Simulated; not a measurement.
# What each rung costs, and what it gives

The pair of HF (SMILES F, atoms 1–2) and C2H3N (SMILES CC#N, atoms 3–8), both closed shells, in one local arrangement (a lower one may exist), relaxed at PBE0-D4/def2-TZVP:

```
atom    x (Å)    y (Å)    z (Å)
  F1  -2.0712  -0.9499  -2.9379
  H2  -1.5487  -0.7102  -2.1955
  C3   0.8752   0.4013   1.2407
  C4   0.0686   0.0316   0.0985
  N5  -0.5702  -0.2613  -0.8064
  H6   0.4441   1.2746   1.7322
  H7   0.9127  -0.4253   1.9515
  H8   1.8895   0.6392   0.9172
```

Interaction energies are counterpoise-corrected; the time is that of the whole pair.

Basis: as named in each row; cores frozen in the correlated methods. B3LYP uses VWN-RPA correlation. Extrapolation: Hartree–Fock as exp(−7.88 √X), correlation as X^−2.97.

Times are rough, for one single point on 4 threads of a shared host (Arm Neoverse V1).

The estimate by CCSD(T) at an estimated basis limit (MP2 extrapolated from triple and quadruple zeta, plus CCSD(T) − MP2 in triple zeta) is -9.24 kcal/mol.

| method | basis | time (s) | interaction energy (kcal/mol) | method less estimate |
| --- | --- | --- | --- | --- |
| HF | STO-3G | under 1 | 0.30 | 9.55 |
| PBE-D4 | STO-3G | under 1 | -2.92 | 6.32 |
| SPW92 | def2-SVP | under 1 | -12.32 | -3.08 |
| B3LYP-D4 | 6-31G | under 1 | -10.35 | -1.11 |
| PBE-D4 | def2-SVP | under 1 | -8.94 | 0.30 |
| PBE0-D4 | def2-SVP | under 1 | -9.14 | 0.10 |
| PBE-D4 | def2-TZVPPD | 1 | -10.31 | -1.07 |
| revPBE-D4 | def2-TZVPPD | 1 | -9.12 | 0.12 |
| CCSD(T) | def2-SVP | 1 | -6.93 | 2.31 |
| BLYP-D4 | def2-TZVPPD | 2 | -9.67 | -0.43 |
| PBE0-D4 | def2-TZVPPD | 2 | -10.16 | -0.91 |
| wB97M-V | def2-SVP | 2 | -8.35 | 0.90 |
| B3LYP-D4 | def2-TZVPPD | 2 | -9.95 | -0.70 |
| HSE06-D4 | def2-TZVPPD | 2 | -10.13 | -0.89 |
| r2SCAN-D4 | def2-TZVPPD | 3 | -9.87 | -0.63 |
| B2PLYP | def2-TZVPPD | 3 | -9.37 | -0.12 |
| wB97X-V | def2-TZVPPD | 5 | -9.55 | -0.31 |
| B97M-V | def2-TZVPPD | 5 | -9.40 | -0.15 |
| wB97M-V | def2-TZVPPD | 6 | -9.37 | -0.12 |
| MP2 | def2-QZVPPD | 12 | -9.31 | -0.07 |
| CCSD(T) | def2-TZVPPD | 63 | -8.84 | 0.41 |

T1 diagnostic: at most 0.013.
